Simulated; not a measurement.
Bulk modulus (GPa) of 27 elemental solids other than molecular ones, computed with HSE06 (PAW) and with PBE0 (PAW). The set holds measured phases with no doubt noted on the run or the magnetic state but for the caveats below. 1 more of the class have both values but aren't in it, for one of these reasons: built or high-temperature cells, doubts on the run or the magnetic state, unlike cells, values of zero, layered or molecular crystals. Solids without a value at one level (not run, failed, or a magnetic order lost), or held back for tests, aren't counted.

All rows, in order of the shift (worked out from unrounded values):

| solid | HSE06 | PBE0 | shift (%) |
|---|---|---|---|
| fcc Sr | 11.5 | 10.7 | -7.1 |
| bcc Ta | 198 | 185 | -6.6 |
| fcc Pt | 277 | 270 | -2.3 |
| fcc Ag | 86.5 | 85.7 | -1.0 |
| bcc Li | 13.4 | 13.3 | -0.3 |
| bcc K | 3.47 | 3.46 | -0.3 |
| bcc Rb | 2.70 | 2.70 | -0.1 |
| bcc Mo | 293 | 292 | -0.1 |
| fcc Ir | 397 | 397 | +0.1 |
| bcc W | 335 | 336 | +0.2 |
| diamond | 470 | 471 | +0.2 |
| bcc Na | 7.53 | 7.55 | +0.3 |
| grey tin (α-Sn) | 43.7 | 43.8 | +0.4 |
| fcc Pd | 175 | 176 | +0.6 |
| fcc Al | 82.6 | 83.2 | +0.8 |
| fcc Au | 146 | 148 | +1.0 |
| bcc Cs | 1.92 | 1.94 | +1.0 |
| diamond-structure Si | 98.3 | 99.4 | +1.1 |
| fcc Cu | 129 | 130 | +1.2 |
| fcc Rh | 291 | 294 | +1.3 |
| bcc V | 207 | 211 | +2.1 |
| bcc Fe | 166 | 170 | +2.1 |
| diamond-structure Ge | 72.5 | 74.1 | +2.2 |
| fcc Pb | 42.2 | 43.5 | +3.3 |
| fcc Ca | 17.3 | 17.9 | +3.8 |
| bcc Ba | 7.98 | 8.45 | +5.8 |
| bcc Nb | 180 | 197 | +9.5 |

The shift from HSE06 to PBE0 has a median of +0.6 %, and eight in ten lie between -1.5 % and +3.5 %; PBE0 is the larger in 19 of 27. Each level is at its own cell, so the shift holds the change of volume too. The largest shifts, at both ends of the table, aren't safe as effects of the functional, since numerical scatter in the equation-of-state fits can weigh as much as a few percent in metals. For bcc Ta under PBE0, the fit of energies gives 185 GPa and that of pressures 189 GPa, and bcc Nb comes out stiffer under PBE0 though its cell is larger.

The program's runs of these crystals have no spin polarisation, but for bcc Fe. Meta-GGA and hybrid levels favour moments, which can bear on fcc Pd, bcc Fe, bcc V, fcc Pt, fcc Rh.

Density-functional runs with spin start from parallel moments for bcc Fe.

Spin–orbit coupling is left out, also for the solids with elements from indium on (bcc Ta, fcc Pt, bcc Ba, grey tin (α-Sn), bcc W, fcc Ir, bcc Cs, fcc Pb, fcc Au); its size isn't shown.

Each level is taken at its own relaxed cell. The program's density-functional and Hartree–Fock values are scalar-relativistic unless marked +SOC, with PAW data made under PBE.
